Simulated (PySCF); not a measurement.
Consider `CCC[C@@H](C)F` (C5H11F). Coordinates in Å; atoms count from 1 in this order:
```
C     2.5120    0.0335   -0.2527
C     1.2930   -0.1183    0.6471
C    -0.0106    0.0683   -0.1279
C    -1.2361   -0.0756    0.7695
C    -2.5463    0.1520    0.0311
F    -1.2532   -1.3565    1.3021
H     3.4257   -0.1073    0.3192
H     2.4919   -0.7026   -1.0531
H     2.5366    1.0246   -0.7007
H     1.2950   -1.1102    1.1019
H     1.3412    0.6175    1.4535
H    -0.0346    1.0606   -0.5818
H    -0.0707   -0.6750   -0.9257
H    -1.1574    0.5959    1.6354
H    -2.5788    1.1649   -0.3588
H    -3.3853    0.0046    0.7068
H    -2.6363   -0.5523   -0.7925
```

Level of theory: M06-2X/def2-TZVP single points in PySCF, grid level 3; every species was optimised with GFN2-xTB. Thermal corrections: GFN2-xTB frequencies, unscaled, ideal gas at 298.15 K and 1 bar, quasi-RRHO entropy.

(1) Rank these bonds by dissociation enthalpy, weakest first.
A. C1–C2
B. C4–H
C. C5–H

Not ranked, since the method can't order them against a listed neighbour: C3–C4 (378 kJ/mol), C4–C5 (385 kJ/mol), C2–H (407 kJ/mol), C3–H (410 kJ/mol), C1–H (420 kJ/mol).

(2) For C4–H, what are ΔE (electronic) and ΔG(298 K) of the homolysis?

Answers

(1) A (376 kJ/mol), B (405 kJ/mol), C (426 kJ/mol).

(2) ΔE = 434 and ΔG = 367 kJ/mol, beside ΔH = 405 kJ/mol. The radicals are `CCC[C](C)F` and H•.

Known limits: the order of C1–C2 and C3–C4, of C3–C4 and C4–C5, of C4–H and C2–H, of C2–H and C3–H and of more pairs is undecided: the gaps lie inside the method's error (some 20 kJ/mol, one structure a species).

The PySCF run behind this (17 atoms in its input) took 14 min on one thread of Arm Neoverse N1, with a peak memory of 1.2 GiB. The host was shared with other jobs.
